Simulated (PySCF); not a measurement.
Intended: C₂H₆S, charge -1, doublet, at the geometry of the source list (a state made from the parent by changing its charge; the spin is typed, not shown lowest) (in this run its highest filled SCF level lies above zero, so its values depend strongly on the basis, on diffuse functions most of all), M062X/6-31G, TDA run with PySCF.

PySCF was given this input:
```python
from pyscf import gto, scf, dft, tdscf

mol = gto.Mole()
mol.atom = '''
    C    -0.797100    0.526900    0.049400
    C     0.101300   -0.677700   -0.152000
    S     1.711400   -0.490500    0.694300
    H    -1.758300    0.354000   -0.430300
    H    -0.348300    1.418700   -0.383600
    H    -0.962800    0.703500    1.109800
    H    -0.336500   -1.573500    0.288600
    H     0.298300   -0.861800   -1.208100
    H     2.092100    0.600400    0.031900
'''
mol.basis = '6-31g'
mol.charge = -1
mol.spin = 1
mol.verbose = 4
mol.build()

mf = dft.UKS(mol)
mf.xc = 'm062x'
mf.max_cycle = 2
mf.kernel()
td = mf.TDA()
td.nstates = 5
td.kernel()
td.analyze()
```

It wrote (shortened):

```
      18a ->   20a     -0.90106
      18a ->   21a      0.24576
      18a ->   22a     -0.15704
      18a ->   23a      0.11578
Excited State   2:      1.00991 eV   1227.68 nm  f=0.0279
      18a ->   19a     -0.93712
      18a ->   20a     -0.30912
Excited State   3:      1.80190 eV    688.07 nm  f=0.0398
      18a ->   19a     -0.16655
      18a ->   20a      0.24922
      18a ->   21a      0.90027
      18a ->   22a     -0.14628
      18a ->   23a      0.25689
Excited State   4:      1.93323 eV    641.33 nm  f=0.0295
      18a ->   20a      0.11316
      18a ->   21a     -0.17934
      18a ->   22a     -0.95478
      18a ->   24a     -0.18907
Excited State   5:      2.51002 eV    493.96 nm  f=0.0313
      18a ->   21a      0.27226
      18a ->   23a     -0.94888

** Transition electric dipole moments (AU) **
state          X           Y           Z        Dip. S.      Osc.
  1        -0.0358      0.3572     -0.2221      0.1782      0.0038
  2         1.0178     -0.1270      0.2780      1.1293      0.0279
  3         0.1435     -0.9340     -0.0934      0.9018      0.0398
  4        -0.1259     -0.0446      0.7775      0.6224      0.0295
  5         0.6720     -0.0382      0.2382      0.5097      0.0313

** Transition velocity dipole moments (imaginary part, AU) **
state          X           Y           Z        Dip. S.      Osc.
  1        -0.0314     -0.0538      0.0035      0.0039      0.0810
  2        -0.0368      0.0339      0.0003      0.0025      0.0450
  3        -0.0187      0.0309     -0.0116      0.0014      0.0145
  4         0.0051     -0.0020      0.0085      0.0001      0.0010
  5         0.0260      0.0037      0.0142      0.0009      0.0064

** Transition magnetic dipole moments (imaginary part, AU) **
state          X           Y           Z
  1        -0.0194      0.0401      0.0678
  2        -0.0151     -0.0004      0.1791
  3        -0.0886      0.0650      0.3387
  4         0.0261      0.0530      0.0939
  5         0.0395     -0.0361     -0.0751
```

Task: What went wrong, and how is it mended?

Result: The response ran on an unconverged SCF. The run doesn't converge: `WARN: Ground state SCF is not converged`. Mend: converge the SCF first.
```diff
 mf.xc = 'm062x'
-mf.max_cycle = 2
 mf.kernel()
```
The mended run converges to -477.74905 Eh.
